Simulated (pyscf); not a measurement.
`[CH3][CH]=[O]` + `[H][H]` → `[CH2]=[O]` + `[CH4]`, a four-centre exchange (singlet surface; C–C, H–H broken, C–H, C–H formed). Optimised with ωB97X-D3(BJ)/def2-SVP in PySCF. Energies in kcal/mol from the separated reactants.

Small-basis levels: PySCF, no dispersion term, spherical d functions. 

Task: Quick B3LYP/LANL2DZ single points give ΔE‡ = 81.9 kcal/mol and ΔE = -9.8 kcal/mol. What does ωB97M-D3(BJ)/def2-TZVP give, and how far is the quick result from it?

Result: ωB97M-D3(BJ)/def2-TZVP gives ΔE‡ = 75.2 kcal/mol and ΔE = -7.7 kcal/mol. B3LYP/LANL2DZ lies 6.6 kcal/mol over it in the barrier and 2.1 kcal/mol under it in the reaction energy, so on this step it does not hold to within 3.0 kcal/mol. ωB97M-D3(BJ)/def2-TZVP has limits of its own. At the saddle there is also a short C–H contact that neither side keeps. The same reactants have a lower exit, to H₂C=CH–OH + H₂ (barrier +52.2 kcal/mol at ωB97M-D3(BJ)/def2-TZVP, against +75.2 kcal/mol here). This is the saddle that the search found; another between the same sides may lie lower.
